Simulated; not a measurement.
Cost and result up the ladder for C6 (6 atoms). Total charge 0; singlet. Geometry: PBE0-D4/def2-SVP.

```xyz
6

C     1.504   -0.933    0.198
C    -0.177    0.861   -0.556
C    -0.942   -0.167    0.408
C     0.177   -0.861    0.556
C     0.942    0.167   -0.408
C    -1.504    0.933   -0.198
```

The program on 2 threads of Arm Neoverse V1 on a shared host. Times are rough, and most runs start from the orbitals of an earlier one. No level here is sound enough to serve as a yardstick. Binding counts from free atoms at the same level (C triplet; other spins of the atoms weren't run), without zero-point energy or a counterpoise term.

Correlated methods freeze 6 core orbitals. Another isomer (singlet) lies 1.69 eV lower at PBE0-D4/def2-TZVP; other spin states weren't run for this one.

Run but left out: PBE-QIDH/def2-TZVP (restricted singlet, unstable in another Hartree–Fock run and untested here).

Correlated methods converge slowly with the basis.

```tsv
level	functions	wall time	binding energy per atom (eV)	remarks
PBE-D4/def2-TZVP (with forces)	186	2.7 s	5.61	restricted SCF unstable in HF
PBE0-D4/def2-TZVP	186	3 s	5.30	restricted SCF unstable in HF
r2SCAN-D4/def2-TZVP	186	4.5 s	5.22	restricted SCF unstable in HF
r2SCANh-D4/def2-TZVP	186	4.8 s	5.12	restricted SCF unstable in HF
CCSD(T)/def2-TZVPP	186	66 s	4.87	large T1 (0.026), restricted SCF unstable
```
